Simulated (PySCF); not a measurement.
hydrogen cyanide (CHN), SMILES C#N. Atoms are numbered in the order given.

```xyz
3

C      0.0000     0.0000    -0.4968
N      0.0000     0.0000     0.6492
H      0.0000     0.0000    -1.5636
```
Charge 0, spin multiplicity 1.

The structure is a stationary point at B3LYP-D3(BJ)/def2-TZVPD.

Computed with r2SCAN/def2-TZVPD run with PySCF.

ESP charges are fitted to the potential on shells at 1.4 to 2.0 van der Waals radii. Atomic charges (e):

```csv
atom,IAO,ESP fit,meta-Löwdin
C1,-0.02,0.10,-0.02
N2,-0.19,-0.33,-0.17
H3,0.22,0.23,0.19
```
